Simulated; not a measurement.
HON⁺, doublet: reading a ladder of total energies

Geometry: that of the HON, singlet, kept fixed.

```yaml
atoms:
  - { symbol: N, position_ang: [0.0000, 0.0665, 0.6906] }
  - { symbol: O, position_ang: [0.0000, -0.1060, -0.5388] }
  - { symbol: H, position_ang: [0.0000, 0.7576, -1.0437] }
```

Basis cc-pVDZ. Correlated methods freeze the noble-gas cores, which leaves 11 electrons in 31 orbitals. R marks a restricted (for open shells ROHF) determinant, U an unrestricted one.

Full CI isn't at hand for all of this; UCCSDTQ serves as the reference, and is uncertain by the last step of the cluster series or more.

Unrestricted rows (U) aren't spin-pure: their determinants' ⟨S²⟩ exceeds S(S+1) by up to 0.18, so they mix in states of higher spin.

UCCSD has a T1 diagnostic of 0.047 and a largest doubles amplitude of 0.13.

Runs differ by some tens of microhartree through their thresholds and, for an open shell, their frozen cores, so steps under 0.03 kcal/mol mean nothing.

```json
{"level": "UHF", "total energy (hartree)": "-129.446428"}
{"level": "UMP2", "total energy (hartree)": "-129.748104"}
{"level": "UCCSD", "total energy (hartree)": "-129.775165"}
{"level": "UCCSD(T)", "total energy (hartree)": "-129.787050"}
{"level": "UCCSDT", "total energy (hartree)": "-129.788918"}
{"level": "UCCSDT(Q)", "total energy (hartree)": "-129.790389"}
{"level": "UCCSDTQ", "total energy (hartree)": "-129.790010"}
```

What is the correlation energy at UCCSDTQ, and what share of it do UMP2 and UCCSD(T) recover?

E(corr) = -129.790010 − (-129.446428) = -0.343582 hartree = -9.349 eV. UMP2: -0.301676 / -0.343582 = 87.80 %. UCCSD(T): -0.340622 / -0.343582 = 99.14 %.

By how many kcal/mol does UCCSD(T) miss UCCSDTQ (1 hartree = 627.509 kcal/mol), and which steps make up the rest?

-129.787050 − (-129.790010) = 0.002960 hartree = 1.86 kcal/mol. Steps: UCCSDT − UCCSD(T) = -1.17, UCCSDT(Q) − UCCSDT = -0.92, UCCSDTQ − UCCSDT(Q) = 0.24 kcal/mol. Differences between like states or geometries often cancel part of this.

Timing: 59 timed runs behind this (inputs of 3 atoms) took 0.16 to 84 s of wall time each (median 1.5 s), on 1 to 2 threads of AMD EPYC 7R13, plus one NVIDIA H100 GPU for 6 of the runs. Of these: CCSD(T)/cc-pVDZ (6 runs), 0.4 to 2.3 s each on one thread; CCSDT(Q)/cc-pVDZ (6 runs), 3.6 to 26 s each on one thread; CCSDTQ/cc-pVDZ (6 runs), 8 to 84 s each on one NVIDIA H100 GPU, with 2 threads. This isn't a like-for-like benchmark. The hosts and some GPUs were shared, so the times are rough. The program was a development build.
